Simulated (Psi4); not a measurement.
**doublet C3H6O+: levels of theory compared**

Aim: a comparison of 3 runs (UB3LYP/6-31G*, UM06-2X/6-31G*, UM06-L/6-31G*) of doublet C3H6O+. 

The calculation is run with Psi4 1.11.

**1. Starting point**

The species is C3H6O+ (10 atoms), meant as a doublet with charge +1. SMILES of the parent species: `C1COC1`. Geometry: relaxed at PBE0-D4/def2-TZVP. That shape belongs to the parent species and isn't relaxed for this state.

Bond lengths: C1–C2 1.532 Å, C2–O3 1.434 Å, C1–C4 1.532 Å, O3–C4 1.434 Å, C1–H5 1.089 Å, C1–H6 1.089 Å, C2–H7 1.095 Å, C2–H8 1.095 Å, C4–H9 1.095 Å, C4–H10 1.095 Å. Some angles: C1–C2–O3 91.9°, C2–C1–C4 84.4°, C2–O3–C4 91.7°, C1–C4–O3 91.9°, C1–C2–H7 115.7°, C1–C2–H8 115.8°, O3–C2–H7 111.7°, O3–C2–H8 111.8°, C2–C1–H5 115.3°, C2–C1–H6 115.5°.

**2. Energy and gradient at UB3LYP/6-31G(d) (spherical functions) (run 1)**

The input, calc.dat:

```
memory 2.2 GB

molecule mol {
  1 2
  C     -0.599130     0.517750    -0.075190
  C     -0.419380    -0.997090     0.061270
  O      1.008280    -0.871970     0.109830
  C      0.930030     0.555770     0.001820
  H     -1.025190     0.851830    -1.020120
  H     -1.121860     1.003500     0.747450
  H     -0.819130    -1.441330     0.978800
  H     -0.745780    -1.595590    -0.795340
  H      1.348230     1.052830     0.883310
  H      1.443940     0.924300    -0.891830
  units angstrom
  symmetry c1
  no_reorient
  no_com
}

set {
  basis 6-31G*
  reference uks
  puream true
  e_convergence 1e-09
  d_convergence 1e-08
  scf_type pk
  dft_radial_points 99
  dft_spherical_points 590
  maxiter 100
}

energy_value, wavefunction = gradient("b3lyp", return_wfn=True)
oeprop(wavefunction, "QUADRUPOLE", "DIPOLE", "WIBERG_LOWDIN_INDICES")
print_variables()
```

Run with:

```console
$ psi4 -i calc.dat -o calc.out -n 1
```

calc.out:

```text
[...]
  Running in c1 symmetry.
[...]
  Nuclear repulsion =  128.774432063293631
[...]
  Multiplicity = 2
[...]
  Nalpha       = 16
  Nbeta        = 15
[...]
    Number of basis functions: 68
[...]
   @UKS iter   1:  -192.64261654828965    6.39363e-02   6.92330e-03 DIIS/ADIIS
[...]
   @UKS iter  13:  -192.75684864870001   -3.41061e-12   7.32944e-09 DIIS
[...]
   @S^2 Observed:                7.539824265E-01
[...]
  @UKS Final Energy:  -192.75684864870001
   => Energetics <=
    Nuclear Repulsion Energy =            128.7744320632936308
    One-Electron Energy =                -507.3268439456444412
    Two-Electron Energy =                 207.4592670225240738
    DFT Exchange-Correlation Energy =     -21.6637037888732387
    Empirical Dispersion Energy =           0.0000000000000000
    VV10 Nonlocal Energy =                  0.0000000000000000
    Total Energy =                       -192.7568486487000143
[...]
  -Total Gradient:
     Atom            X                  Y                   Z
    ------   -----------------  -----------------  -----------------
       1       -0.002821394948     0.002397864846    -0.001237415462
       2        0.012941321448    -0.023048120012     0.003244315015
       3       -0.008377113548     0.007227080810    -0.001393107022
       4        0.024750042977    -0.009467370400     0.002731869343
       5        0.001527917560    -0.001219094277     0.002792581997
       6        0.001810885048    -0.001654058487    -0.002133096498
       7       -0.004251537996     0.009524528012    -0.004835358747
       8       -0.004600576840     0.010337307574     0.002570658782
       9       -0.010207447331     0.002672768284    -0.004577606650
      10       -0.010775634794     0.003232254094     0.002839355629
[...]
```

Wall time 25 s (1 thread of Intel Xeon 6975P-C (Granite Rapids), shared host); peak memory 1.3 GiB.

**3. Energy and gradient at UM06-2X/6-31G(d) (spherical functions) (run 2)**

The input, run.py:

```python
import psi4

psi4.set_memory('2200 MB')
psi4.set_num_threads(1)
psi4.core.set_output_file('psi4.out', False)

geom = psi4.geometry("""
1 2
C     -0.599130     0.517750    -0.075190
C     -0.419380    -0.997090     0.061270
O      1.008280    -0.871970     0.109830
C      0.930030     0.555770     0.001820
H     -1.025190     0.851830    -1.020120
H     -1.121860     1.003500     0.747450
H     -0.819130    -1.441330     0.978800
H     -0.745780    -1.595590    -0.795340
H      1.348230     1.052830     0.883310
H      1.443940     0.924300    -0.891830
symmetry c1
""")

psi4.set_options({
    'basis': '6-31G*',
    'reference': 'uks',
    'puream': True,
    'e_convergence': 1e-09,
    'd_convergence': 1e-08,
    'scf_type': 'pk',
    'dft_radial_points': 99,
    'dft_spherical_points': 590,
    'maxiter': 100,
})

energy_value, wavefunction = psi4.gradient("m06-2x", return_wfn=True)
psi4.oeprop(wavefunction, "DIPOLE", "LOWDIN_CHARGES", "WIBERG_LOWDIN_INDICES")
print('gradient / Eh bohr^-1')
print(energy_value.np.round(6))
print(f'energy = {wavefunction.energy():.10f} Eh')
for k, v in sorted(psi4.core.scalar_variables().items()):
    print(f'{k:45s} {v:18.10f}')
```

Run with:

```console
$ python run.py
```

psi4.out:

```text
[...]
  Running in c1 symmetry.
[...]
  Nuclear repulsion =  128.774432063293631
[...]
  Multiplicity = 2
[...]
  Nalpha       = 16
  Nbeta        = 15
[...]
    Number of basis functions: 68
[...]
   @UKS iter   1:  -192.59140095510963    4.26094e-02   4.86379e-03 DIIS/ADIIS
[...]
   @UKS iter  15:  -192.65443601133600   -5.88329e-12   8.47390e-09 DIIS
[...]
   @S^2 Observed:                7.548042823E-01
[...]
  @UKS Final Energy:  -192.65443601133600
   => Energetics <=
    Nuclear Repulsion Energy =            128.7744320632936308
    One-Electron Energy =                -507.1134794785252780
    Two-Electron Energy =                 198.5361503152693103
    DFT Exchange-Correlation Energy =     -12.8515389113736251
    Empirical Dispersion Energy =           0.0000000000000000
    VV10 Nonlocal Energy =                  0.0000000000000000
    Total Energy =                       -192.6544360113360028
[...]
  -Total Gradient:
     Atom            X                  Y                   Z
    ------   -----------------  -----------------  -----------------
       1       -0.002279162901     0.001934531421    -0.001025893232
       2        0.009725439415    -0.024708328217     0.003190044936
       3       -0.002573723078     0.002209593565    -0.000733089785
       4        0.025939828358    -0.006058116745     0.002483656264
       5        0.000045815871     0.000031553148     0.001818156258
       6        0.000245894645    -0.000273254119    -0.001589550085
       7       -0.005670334541     0.008535470074    -0.004594932834
       8       -0.005976660333     0.009302243528     0.002362999534
       9       -0.009418783628     0.004224001699    -0.004434508377
      10       -0.009952383131     0.004728144876     0.002534741230
[...]
```

Standard output:

```text
gradient / Eh bohr^-1
[[-2.2790e-03  1.9350e-03 -1.0260e-03]
 [ 9.7250e-03 -2.4708e-02  3.1900e-03]
 [-2.5740e-03  2.2100e-03 -7.3300e-04]
 [ 2.5940e-02 -6.0580e-03  2.4840e-03]
 [ 4.6000e-05  3.2000e-05  1.8180e-03]
 [ 2.4600e-04 -2.7300e-04 -1.5900e-03]
 [-5.6700e-03  8.5350e-03 -4.5950e-03]
 [-5.9770e-03  9.3020e-03  2.3630e-03]
 [-9.4190e-03  4.2240e-03 -4.4350e-03]
 [-9.9520e-03  4.7280e-03  2.5350e-03]]
energy = -192.6544360113 Eh
CURRENT ENERGY                                   -192.6544360113
CURRENT REFERENCE ENERGY                         -192.6544360113
DD SOLVATION ENERGY                                 0.0000000000
DFT FUNCTIONAL TOTAL ENERGY                      -192.6544360113
DFT TOTAL ENERGY                                 -192.6544360113
DFT VV10 ENERGY                                     0.0000000000
DFT XC ENERGY                                     -12.8515389114
GRID ELECTRONS ALPHA                               15.9999998150
GRID ELECTRONS BETA                                14.9999997675
GRID ELECTRONS TOTAL                               30.9999995825
NUCLEAR REPULSION ENERGY                          128.7744320633
ONE-ELECTRON ENERGY                              -507.1134794785
PCM POLARIZATION ENERGY                             0.0000000000
PE ENERGY                                           0.0000000000
SCF ITERATION ENERGY                             -192.6544360113
SCF ITERATIONS                                     15.0000000000
SCF TOTAL ENERGY                                 -192.6544360113
TWO-ELECTRON ENERGY                               198.5361503153
XC GRID RADIAL POINTS                              99.0000000000
XC GRID SPHERICAL POINTS                          590.0000000000
XC GRID TOTAL POINTS                           546010.0000000000
```

Wall time 46 s (1 thread of Intel Xeon 6975P-C (Granite Rapids), shared host); peak memory 1.5 GiB.

**4. Energy and gradient at UM06-L/6-31G(d) (spherical functions) (run 3)**

The input, c3h6o.dat:

```
memory 2200 MB

molecule mol {
  1 2
  C
  C 1 1.531559
  O 2 1.433955 1 91.92341
  C 3 1.433956 2 91.71893 1 0.66949
  H 1 1.08905 2 115.25435 3 114.70598
  H 1 1.089007 5 109.31838 4 132.01987
  H 2 1.094993 3 111.74594 4 -118.01098
  H 2 1.094769 7 108.96611 3 124.01948
  H 4 1.094982 3 111.7463 2 118.00979
  H 4 1.094773 9 108.96805 3 -124.02123
  symmetry c1
}

set {
  basis                6-31G*
  reference            uks
  puream               true
  e_convergence        1e-09
  d_convergence        1e-08
  scf_type             pk
  dft_radial_points    99
  dft_spherical_points 590
  maxiter              100
}

e, wfn = gradient("m06-l", return_wfn=True)
oeprop(wfn, "MAYER_INDICES", "QUADRUPOLE", "WIBERG_LOWDIN_INDICES", title="M06-L")
```

Run with:

```console
$ psi4 -n 1 c3h6o.dat c3h6o.out
```

c3h6o.out:

```text
[...]
  Running in c1 symmetry.
[...]
  Nuclear repulsion =  128.774418385343807
[...]
  Multiplicity = 2
[...]
  Nalpha       = 16
  Nbeta        = 15
[...]
    Number of basis functions: 68
[...]
   @UKS iter   1:  -192.60257401189673    6.24584e-02   7.33015e-03 ADIIS/DIIS
[...]
   @UKS iter  15:  -192.73001711742663   -3.12639e-13   1.93971e-09 DIIS
[...]
   @S^2 Observed:                7.536795030E-01
[...]
  @UKS Final Energy:  -192.73001711742663
   => Energetics <=
    Nuclear Repulsion Energy =            128.7744183853438074
    One-Electron Energy =                -507.3409881665963326
    Two-Electron Energy =                 212.5922424468716372
    DFT Exchange-Correlation Energy =     -26.7556897830457672
    Empirical Dispersion Energy =           0.0000000000000000
    VV10 Nonlocal Energy =                  0.0000000000000000
    Total Energy =                       -192.7300171174266268
[...]
  -Total Gradient:
     Atom            X                  Y                   Z
    ------   -----------------  -----------------  -----------------
       1       -0.001133002832     0.012536987969    -0.013825493979
       2        0.000733446106    -0.001610900326     0.036508818106
       3       -0.000520591244     0.003426207043    -0.003783916707
       4        0.001120205243    -0.036177662943     0.005156918467
       5        0.002814123466    -0.002259296718     0.002522581514
       6       -0.002499371467    -0.002356856055     0.002566233904
       7       -0.003674825951     0.002778431351    -0.010644570012
       8        0.003501459251     0.002790795973    -0.010852660353
       9       -0.003761465265     0.010284666397    -0.003836996432
      10        0.003412660313     0.010572357407    -0.003794188743
[...]
```

Wall time 44 s (1 thread of Intel Xeon 6975P-C (Granite Rapids), shared host); peak memory 1.6 GiB.

**5. All runs side by side**

| run | level | energy (Eh) | HOMO energy (eV) | LUMO energy (eV) | ⟨S²⟩ | wall time |
| --- | --- | --- | --- | --- | --- | --- |
| 1 | UB3LYP/6-31G* (spherical functions) | -192.756849 | -15.43 | -12.17 | 0.754 | 25 s |
| 2 | UM06-2X/6-31G* (spherical functions) | -192.654436 | -17.04 | -10.95 | 0.755 | 46 s |
| 3 | UM06-L/6-31G* (spherical functions) | -192.730017 | -14.33 | -12.81 | 0.754 | 44 s |

**6. Summary of results**

```
                                 quantity          value
                      run 3: total energy  -192.73002 Eh
run 3: HOMO energy (highest over α and β)      -14.33 eV
 run 3: LUMO energy (lowest over α and β)      -12.81 eV
                              run 3: ⟨S²⟩          0.754
          run 3: largest force on an atom     1.880 eV/Å
```

Totals of different functionals can't be ranked against each other. All runs together took 1.9 min, the longest 46 s.
